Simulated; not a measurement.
Born–Oppenheimer molecular dynamics of F2H2Si (5 atoms, charge 0, multiplicity 1). It starts from a relaxed structure.

All numbers below come from an electronic-structure code, RKS PBE-D4/STO-3G.

```yaml
ensemble: NVT, Langevin thermostat
time_step: 0.5 fs
steps_asked: 100
set_temperature: 1000 K
friction: 0.02 /fs
temperature_schedule: 25 steps to 1000 K, then 75 steps to 2000 K
seed: 717859
```

First frame:

```xyz
5
Properties=species:S:1:pos:R:3
Si 0.011 -0.019 -0.015
F -0.009 0.015 1.637
H 1.398 -0.014 -0.502
F -0.774 1.342 -0.529
H -0.686 -1.217 -0.503
```

Problem. What does the run give?

Solution. All steps were run.

```
steps done                                               : 100
time covered                                             : 50 fs
mean temperature over the second half                    : 1110 K
spread of the potential energy over the second half      : 30.0 meV per atom
mean potential energy of the second half above the start : 63.9 meV per atom
```

The schedule's set-point averaged 1667 K over the second half and the system 1110 K, so it lags behind the ramp. A run of 0.05 ps of so small a system gives no equilibrium averages. Limits of this set-up: minimal basis.

Problem. What happens to the structure?

Solution. The same pairs are bonded in the first frame and the last. Pairs count as bonded within 1.25 times the sum of covalent radii (0.12 Å more for H–H). Another seed would give other details.

Problem. How do temperature and energy run in time?

Solution. 
| time (fs) | T (K) | potential energy less start (eV) |
| --- | --- | --- |
| 0.0 | 800 | 0.000 |
| 4.0 | 730 | 0.133 |
| 8.0 | 615 | 0.289 |
| 12.0 | 653 | 0.349 |
| 16.0 | 675 | 0.324 |
| 20.0 | 1189 | 0.093 |
| 24.0 | 622 | 0.195 |
| 28.0 | 670 | 0.167 |
| 32.0 | 1439 | 0.137 |
| 36.0 | 754 | 0.513 |
| 40.0 | 1374 | 0.218 |
| 44.0 | 1337 | 0.380 |
| 48.0 | 1324 | 0.498 |

Run time: 40 s on 1 thread of Intel(R) Xeon(R) Platinum 8488C (Sapphire Rapids) (shared host), peak memory 0.09 GiB.
